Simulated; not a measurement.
Input file:

```yaml
crystal:
  periodic: [false, false, false]
  atoms:
    - {symbol: P, position_ang: [0.000000, 0.000000, 0.000000]}
    - {symbol: P, position_ang: [0.000000, 0.000000, 2.055800]}
basis:
  gaussian: {orbitals: cc-pVDZ}
magnetization: {spin_polarized: true, initial_magnetization: 2}
correlation: {method: ccsdt_q_b, electrons: outside_noble_gas}
```

```sh
$ dft run in.yaml --threads 1 --pin off --events-out ev --progress --plain --max-ram 2393MiB
```

The program prints:

```
651 factors; integrals over basis functions are off by at most 1.1e-7 eV
mean field evaluation 1: about -18540.7225 eV, gradient 5.4e0 eV
mean field evaluation 2: about -18540.9250 eV, gradient 6.0e0 eV
mean field evaluation 4: about -18541.3363 eV, gradient 7.6e-1 eV
mean field evaluation 8: about -18541.3513 eV, gradient 5.3e-3 eV
mean field evaluation 16: about -18541.4805 eV, gradient 8.4e-1 eV
mean field evaluation 32: about -18542.3559 eV, gradient 1.1e-6 eV
mean field evaluation 64: about -18540.8263 eV, gradient 1.0e-5 eV
mean field evaluation 96: about -18542.1378 eV, gradient 1.1e-5 eV
mean field evaluation 128: about -18542.1378 eV, gradient 2.4e-6 eV
mean field evaluation 160: about -18540.4832 eV, gradient 6.7e-6 eV
...
cycle  19  -6.16449474 eV  change   -2.3e-4 eV  update   9.8e-5
cycle  20  -6.16455664 eV  change   -6.2e-5 eV  update   4.8e-5
cycle  21  -6.16447495 eV  change    8.2e-5 eV  update   2.4e-5
cycle  22  -6.16450805 eV  change   -3.3e-5 eV  update   1.3e-5
cycle  23  -6.16450396 eV  change    4.1e-6 eV  update   7.1e-6
cycle  24  -6.16450293 eV  change    1.0e-6 eV  update   4.1e-6
cycle  25  -6.16449928 eV  change    3.6e-6 eV  update   2.9e-6
cycle  26  -6.16450031 eV  change   -1.0e-6 eV  update   1.6e-6
cycle  27  -6.16450065 eV  change   -3.3e-7 eV  update   6.7e-7
cycle  28  -6.16449945 eV  change    1.2e-6 eV  update   4.1e-7
perturbative correction -0.15939094 eV, -0.0058575090 hartree
WARN: these amplitudes may be one of several solutions (largest doubles amplitude 0.89, level shift 0.00 eV)
Total energy: -18548.67974901 eV, -681.6514080293 hartree
```

Ran on 1 thread of Intel Xeon, shared host: 61 s wall, 0.18 GiB peak host memory.
